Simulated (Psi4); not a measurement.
**One shape, several levels: quartet CH3O**

Aim: a comparison of 3 runs (U-wB97M-V/def2-TZVPP, UB2PLYP/def2-TZVPP, UCAM-B3LYP/def2-TZVPP) of quartet CH3O. 

The results are computed with Psi4 1.11.

## 1. The structure to begin with

CH3O: 5 atoms, total charge 0, spin state quartet. SMILES of the parent species: `[CH2]O`. The coordinates come from a PBE0-D4/def2-TZVP relaxation. That shape belongs to the parent species and isn't relaxed for this state.

Bond lengths: C1–O2 1.357 Å, C1–H3 1.080 Å, C1–H4 1.084 Å, O2–H5 0.960 Å. Angles: C1–O2–H5 109.6°, O2–C1–H3 113.9°, O2–C1–H4 119.2°, H3–C1–H4 121.2°.

## 2. The energy at U-wB97M-V/def2-TZVPP (run 1)

ch3o.py reads:

```python
import psi4

psi4.set_memory('1600 MB')
psi4.set_num_threads(1)
psi4.core.set_output_file('psi4.out', False)

molecule = psi4.geometry("""
0 4
C     -0.327200    -0.313600     0.020200
O      0.269400     0.900700     0.120200
H     -1.375200    -0.266500    -0.236200
H      0.274300    -1.179600    -0.230000
H      1.208500     0.785300     0.284400
units angstrom
symmetry c1
""")

options = {'basis': 'def2-TZVPP', 'reference': 'uks', 'puream': True, 'e_convergence': 1e-09, 'd_convergence': 1e-08, 'scf_type': 'pk', 'dft_radial_points': 99, 'dft_spherical_points': 590, 'maxiter': 200}
psi4.set_options(options)

result, w = psi4.energy('WB97M-V', return_wfn=True)
print(f'total energy {result:.8f} hartree = {result * 27.211386:.5f} eV')
```

Launch:

```console
$ python ch3o.py
```

psi4.out:

```text
=> Loading Basis Set <=

    Name: DEF2-TZVPP
    Role: ORBITAL
    Keyword: BASIS

         ---------------------------------------------------------
                                   SCF
                              UKS Reference
                        1 Threads,   1525 MiB Core
         ---------------------------------------------------------

  ==> Geometry <==

    Molecular point group: c1
    Full point group: C1

    Geometry (in Angstrom), charge = 0, multiplicity = 4:

[... 148 lines left out ...]
   @UKS iter   2:  -114.68798855167722   -2.46658e-02   2.90694e-03 DIIS/ADIIS
[... 4 lines left out ...]
   @UKS iter   7:  -114.72897415250880   -2.07510e-03   1.14119e-04 DIIS/ADIIS
[... 4 lines left out ...]
   @UKS iter  12:  -114.73508445959048   -5.59037e-04   1.00993e-04 DIIS/ADIIS
[... 4 lines left out ...]
   @UKS iter  17:  -114.73515656682879   -8.82951e-08   8.75152e-07 DIIS
[... 4 lines left out ...]
   @UKS iter  22:  -114.73515659566938   -6.80700e-12   5.91681e-09 DIIS
[... 12 lines left out ...]
   @S   Expected:                1.500000000E+00
[... 48 lines left out ...]
    One-Electron Energy =                -224.4586993033492490
[... 4 lines left out ...]
    Total Energy =                       -114.7351565956693804
[... 1 line left out ...]
  UHF NO Occupations:
  HONO-2 :    8  A 1.0000000
  HONO-1 :    9  A 1.0000000
  HONO-0 :   10  A 1.0000000
  LUNO+0 :   11  A 0.0008731
  LUNO+1 :   12  A 0.0004961
  LUNO+2 :   13  A 0.0003781
  LUNO+3 :   14  A 0.0002805

Computation Completed

Properties will be evaluated at   0.000000,   0.000000,   0.000000 [a0]

Properties computed using the SCF density matrix

 Multipole Moments:

 ------------------------------------------------------------------------------------
     Multipole            Electronic (a.u.)      Nuclear  (a.u.)        Total (a.u.)
 ------------------------------------------------------------------------------------

 L = 1.  Multiply by 2.5417464519 to convert [e a0] to [Debye]
 Dipole X            :         -1.3071192            0.0575651           -1.2495541
 Dipole Y            :          1.0324216           -1.5213435           -0.4889219
 Dipole Z            :          0.0616457           -0.3498463           -0.2882005
 Magnitude           :                                                    1.3724029

 ------------------------------------------------------------------------------------

	total time  =        240 seconds =       4.00 minutes
```

The script printed:

```text
total energy -114.73515660 hartree = -3122.10263 eV
```

Run time: 4 min. Hardware: 1 thread of AMD EPYC 7R43 (Zen 3), shared host; peak memory 0.8 GiB.

## 3. The energy at UB2PLYP/def2-TZVPP (density fitting for correlation) (run 2)

calc.inp reads:

```
memory 1.6 GB

molecule molecule1 {
  0 4
  C     -0.327200    -0.313600     0.020200
  O      0.269400     0.900700     0.120200
  H     -1.375200    -0.266500    -0.236200
  H      0.274300    -1.179600    -0.230000
  H      1.208500     0.785300     0.284400
  symmetry c1
}

set {
  basis                def2-TZVPP
  reference            uks
  puream               true
  e_convergence        1e-09
  d_convergence        1e-08
  scf_type             pk
  dft_radial_points    99
  dft_spherical_points 590
  num_frozen_docc      2
  maxiter              200
}

E, wfn = energy("b2plyp", return_wfn=True)
print_variables()
```

Launch:

```console
$ psi4 -n 1 calc.inp calc.out
```

calc.out:

```text
Psi4 1.11 release

   => Loading Basis Set <=

    Name: DEF2-TZVPP
    Role: ORBITAL
    Keyword: BASIS

         ---------------------------------------------------------
                                   SCF
                              UKS Reference
                        1 Threads,   1525 MiB Core
         ---------------------------------------------------------

  ==> Geometry <==

    Molecular point group: c1
    Full point group: C1

    Geometry (in Angstrom), charge = 0, multiplicity = 4:

[... 146 lines left out ...]
   @UKS iter   2:  -114.51934515109464   -2.32555e-02   3.17574e-03 ADIIS/DIIS
[... 6 lines left out ...]
   @UKS iter   9:  -114.58393216968544   -3.43682e-03   1.40705e-04 ADIIS/DIIS
[... 6 lines left out ...]
   @UKS iter  16:  -114.58945716049881   -6.74686e-05   6.72143e-05 DIIS
[... 6 lines left out ...]
   @UKS iter  23:  -114.58948647827829   -8.19540e-11   1.45591e-08 DIIS
[... 14 lines left out ...]
   @S   Observed:                1.500000000E+00
[... 50 lines left out ...]
    Empirical Dispersion Energy =           0.0000000000000000
[... 59 lines left out ...]
	 Singles Energy            =      -0.0000000000000000 [Eh]
[... 11 lines left out ...]
	 SCS Correlation Energy    =      -0.3990191476819602 [Eh]
[... 32 lines left out ...]
  "SCF TOTAL ENERGY"                       =>    -114.589486478311
[... 5 lines left out ...]
  Array Variable Map:
  ----------------------------------------------------------------------------
  "CURRENT DIPOLE"                         =>      -1.359644691351 ... -0.309148315035 1 by 3
  "SCF DIPOLE"                             =>      -1.359644691351 ... -0.309148315035 1 by 3
  "SCF TOTAL ENERGIES"                     =>    -114.318672512624 ... -114.589486478311 1 by 25

    Psi4 run time: 0:00:52.78
```

Wall time 55 s (1 thread of AMD EPYC 7R43 (Zen 3), shared host); peak memory 0.63 GiB.

## 4. Energy and gradient at UCAM-B3LYP/def2-TZVPP (run 3)

job.inp reads:

```
memory 1600 MB

molecule {
  0 4
  C     -0.327200    -0.313600     0.020200
  O      0.269400     0.900700     0.120200
  H     -1.375200    -0.266500    -0.236200
  H      0.274300    -1.179600    -0.230000
  H      1.208500     0.785300     0.284400
  symmetry c1
}

set {
  reference            uks
  puream               true
  e_convergence        1e-09
  d_convergence        1e-08
  scf_type             pk
  dft_radial_points    99
  dft_spherical_points 590
  maxiter              200
}

e, wfn = gradient("cam-b3lyp/def2-TZVPP", return_wfn=True)
oeprop(wfn, "WIBERG_LOWDIN_INDICES", "QUADRUPOLE", "MULLIKEN_CHARGES", title="CAM-B3LYP")
print_variables()
```

Launch:

```console
$ psi4 job.inp job.out -n 1
```

job.out:

```text
Psi4 1.11 release

gradient() will perform analytic gradient computation.

   => Loading Basis Set <=

    Name: DEF2-TZVPP
    Role: ORBITAL
    Keyword: BASIS

         ---------------------------------------------------------
                                   SCF
                              UKS Reference
                        1 Threads,   1525 MiB Core
         ---------------------------------------------------------

  ==> Geometry <==

    Molecular point group: c1
    Full point group: C1

    Geometry (in Angstrom), charge = 0, multiplicity = 4:

[... 92 lines left out ...]
    Weights Tolerance      =       1.00E-15
[... 58 lines left out ...]
   @UKS iter   4:  -114.73299798418321   -5.08862e-03   4.85568e-04 DIIS/ADIIS
[... 5 lines left out ...]
   @UKS iter  10:  -114.74354436827633   -6.28186e-04   5.54299e-05 DIIS
[... 5 lines left out ...]
   @UKS iter  16:  -114.74437381188631   -8.71351e-08   9.49190e-07 DIIS
[... 5 lines left out ...]
  Energy and wave function converged.
[... 48 lines left out ...]
    Final Occupation by Irrep:
[... 14 lines left out ...]
    Empirical Dispersion Energy =           0.0000000000000000
[... 126 lines left out ...]
    Weights Tolerance      =       1.00E-15
[... 109 lines left out ...]
  "SCF TOTAL ENERGY"            =>    -114.744373836189
[... 5 lines left out ...]
  Array Variable Map:
  ----------------------------------------------------------------------------
  "CAM-B3LYP DIPOLE"            =>      -1.325892898703 ... -0.300236261775 1 by 3
  "CAM-B3LYP QUADRUPOLE"        =>     -14.289904272651 ... -11.493308271803 1 by 6
  "CURRENT DIPOLE"              =>      -1.325892898703 ... -0.300236261775 1 by 3
  "CURRENT GRADIENT"            =>       0.058861642012 ... -0.053140063138 5 by 3
  "DFT TOTAL GRADIENT"          =>       0.058861642012 ... -0.053140063138 5 by 3
  "SCF DIPOLE"                  =>      -1.325892898703 ... -0.300236261775 1 by 3
  "SCF TOTAL ENERGIES"          =>    -114.511630466987 ... -114.744373836189 1 by 22
  "SCF TOTAL GRADIENT"          =>       0.058861642012 ... -0.053140063138 5 by 3

    Psi4 run time: 0:01:19.32
```

Wall time 81 s (1 thread of AMD EPYC 7R43 (Zen 3), shared host); peak memory 0.75 GiB.

## 5. All runs side by side

```tsv
run	level	frozen core orbitals	fitting correlation	task	energy (Eh)	dipole moment (D)	HOMO energy (eV)	⟨S²⟩	wall time
1	U-wB97M-V/def2-TZVPP	0	–	energy	-114.735157	3.49	-3.68	3.754	4 min
2	UB2PLYP/def2-TZVPP (density fitting for correlation)	2	density fitting	energy	-114.698394	–	-2.74	3.758	55 s
3	UCAM-B3LYP/def2-TZVPP	0	–	gradient	-114.744374	3.73	-3.08	3.755	81 s
```

## 6. What came out

```
                                 quantity          value
                      run 3: total energy  -114.74437 Eh
                     run 3: dipole moment         3.73 D
run 3: HOMO energy (highest over α and β)       -3.08 eV
                              run 3: ⟨S²⟩          3.755
          run 3: largest force on an atom     7.921 eV/Å
```

In words: Totals of different functionals can't be ranked against each other. All runs together took 6.3 min, the longest 4 min.
